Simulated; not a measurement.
Input file:

```yaml
crystal:
  periodic: [false, false, false]
  atoms:
    - { symbol: Al, position_ang: [-1.120344, -0.231515, -1.145947] }
    - { symbol: O, position_ang: [0.405642, 0.737583, -1.381297] }
    - { symbol: H, position_ang: [-1.143714, -1.758298, -1.620257] }
    - { symbol: H, position_ang: [-2.371637, 0.622851, -0.664992] }
    - { symbol: H, position_ang: [0.94726, 0.497923, 0.812903] }
    - { symbol: "N", position_ang: [0.546325, -0.053731, 1.581897] }
    - { symbol: H, position_ang: [1.125999, 0.279787, -1.849383] }
    - { symbol: H, position_ang: [1.275753, -0.692425, 1.919441] }
    - { symbol: H, position_ang: [0.334816, 0.597525, 2.347635] }
basis:
  gaussian: { orbitals: def2-SVP }
hamiltonian:
  xc: pbe
relax:
  f_tol: 0.03
  max_steps: 50
```

Launched with:

```bash
$ dft run input.yaml --threads 2 --pin off --max-ram 3072MiB --backend cpu --events-out ev --progress --plain --runs-dir out
```

Hardware: 2 threads of AMD EPYC 9R14 (Zen 4) (shared host).

**Question.** Roughly how long does this run take, and how much memory?

**Answer.** 9.2 s, with a peak of 0.14 GiB, for 13 ionic steps.
